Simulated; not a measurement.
hcp Os was calculated with PBE (plane waves, PAW).

A perfect cell of 2 atoms has -22769.1017 eV. A cell of 36 sites with one atom taken out, atoms relaxed at the host's volume, has -398456.1777 eV. Energies are extrapolated to zero smearing.

Defect cell: Settings: plane-wave cutoff 500 eV, 5×5×5 k mesh, Fermi–Dirac smearing 0.1 eV, cell of 36 sites, scalar-relativistic PAW data made under PBE.

Perfect cell: Settings: plane-wave cutoff 500 eV, 15×15×10 k mesh (along the axes of the cell as run), Fermi–Dirac smearing 0.1 eV, scalar-relativistic PAW data made under PBE.

Work out the vacancy formation energy, and the share of vacant sites at 2600 K if the formation entropy is left out.

E_f = E(35) − 35 × E_bulk per atom = -398456.1777 − 35 × (-22769.1017/2) = 3.10 eV. With k_B T = 0.22405 eV, exp(−3.10/0.22405) = 1e-06. Before relaxation the value is 3.14 eV.

The cell is finite, so the vacancy feels its images.

Note: energies are extrapolated to zero smearing, and mesh and cell size move such values by some hundredths of an eV or more.
